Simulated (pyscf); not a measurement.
# Four-centre exchange: H₂N–Ga(Cl)–Cl + hydrogen fluoride (HF) -> H₂N–Ga(F)–Cl + hydrogen chloride (HCl)

Gas phase, singlet surface, charge 0. Bonds broken: Ga2–Cl3, F7–H8. Bonds formed: Ga2–F7, Cl3–H8. PySCF, gas phase, ωB97X-D3(BJ)/def2-SVP geometries.

Transition state (Å):

```xyz
8

N      0.1038     0.9857     0.8158
Ga    -0.8644     0.2029    -0.4829
Cl    -0.7893    -2.2709    -0.4798
Cl    -2.8383     0.7394    -1.0572
H      1.0193     0.6264     1.0627
H     -0.3610     1.4008     1.6156
F      0.1753    -0.3404    -1.9526
H     -0.1064    -1.5436    -1.5250
```

One imaginary mode, 432i cm⁻¹; descent along it reached the two sides named, in the forms told below.

```csv
bond,change,reactant side (Å),saddle,product side
Ga2–Cl3,breaks,2.184,2.475,2.7
F7–H8,breaks,0.943,1.308,1.878
Ga2–F7,forms,2.230,1.881,1.784
Cl3–H8,forms,2.266,1.445,1.304
```

Electronic energies relative to the separated reactants (kJ/mol):

```csv
level,barrier,reaction energy,reverse barrier
ωB97X-D3(BJ)/def2-TZVP,16.3,+37.7,-21.4
PBE/def2-TZVP,3.3,+27.4,-24.1
r²SCAN/def2-TZVP,0.3,+27.9,-27.7
B3LYP-D3(BJ)/def2-TZVP,15.0,+29.2,-14.2
PBE0-D3(BJ)/def2-TZVP,12.0,+36.0,-24.0
M06-2X/def2-TZVP,13.4,+32.5,-19.1
ωB97M-D3(BJ)/def2-TZVP,18.1,+29.2,-11.2
HF/def2-TZVP,71.4,+29.3,42.1
```

With ωB97M-D3(BJ)/def2-TZVP energies and thermal terms (ideal gas, 1 atm, RRHO with modes under 100 cm⁻¹ raised to 100, one conformer, R ln 2 for chiral ones without a mode under 150 cm⁻¹), in kJ/mol:

```json
[
 {"T (K)": "298", "ΔH‡": "9.8", "ΔG‡": "51.8", "ΔH": "+24.1", "ΔG": "+21.4"},
 {"T (K)": "600", "ΔH‡": "8.9", "ΔG‡": "94.9", "ΔH": "+23.6", "ΔG": "+19.0"},
 {"T (K)": "900", "ΔH‡": "10.3", "ΔG‡": "137.6", "ΔH": "+23.5", "ΔG": "+16.7"},
 {"T (K)": "1200", "ΔH‡": "12.4", "ΔG‡": "179.7", "ΔH": "+23.8", "ΔG": "+14.4"}
]
```

On the reactant side the descent ends in an adduct with a F–Ga contact, 34.8 kJ/mol under the separated species and 51.1 kJ/mol under the saddle at ωB97X-D3(BJ)/def2-TZVP. On the product side the descent ends in a bound adduct, 34.6 kJ/mol under the separated species and 13.3 kJ/mol under the saddle at ωB97X-D3(BJ)/def2-TZVP. At ωB97X-D3(BJ)/def2-TZVP, PBE, r²SCAN, B3LYP-D3(BJ), PBE0-D3(BJ), M06-2X, ωB97M-D3(BJ) the saddle lies under the separated products, which points to a path from their complex (located at ωB97X-D3(BJ) alone), and parting the products costs more than the saddle. What is counted as formed (F–Ga) is already present as a longer contact in the reactant adduct; forming that adduct is a step of its own. This is the saddle that the search found; another between the same sides may lie lower. Elements up to Kr have no core potential and no relativistic terms here.
